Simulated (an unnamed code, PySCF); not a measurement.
Species: C4H9, charge 0, multiplicity 2. It need not be the lowest isomer of its formula. 
Geometry from a B3LYP-D3(BJ)/def2-TZVP (unnamed code) optimisation:
```xyz
13

C      0.6387     1.8934     0.0020
C      0.7076     0.4108    -0.0009
C     -0.6787    -0.2722     0.0001
C     -0.5782    -1.7946    -0.0010
H     -1.5667    -2.2577     0.0002
H      0.5111     2.4413     0.9261
H      0.5660     2.4496    -0.9230
H     -0.0403    -2.1538     0.8796
H     -0.0430    -2.1527    -0.8837
H      1.2583     0.0602    -0.8800
H      1.2586     0.0572     0.8775
H     -1.2414     0.0662    -0.8742
H     -1.2393     0.0649     0.8764
```
Charge 0, spin multiplicity 2.

Quantity: atomisation energy (electronic, to ground-state atoms), in kcal/mol. Cores are frozen in the correlated levels unless marked. Open shells are spin-unrestricted. Spin-orbit coupling is left out. Non-relativistic. 

```csv
level,program,atomisation energy (kcal/mol)
HF-D4/def2-TZVPD,PySCF + dftd4,931.7
RI-HF/cc-pVTZ,unnamed code,915.2
PBE0-D4/def2-TZVP,unnamed code + dftd4,1200.7
B2GP-PLYP-D4/def2-TZVPD,unnamed code + dftd4,1177.6
RPA@PBE/cc-pVTZ,unnamed code,1121.5
SCS-MP2/cc-pVDZ,unnamed code,1116.6
```
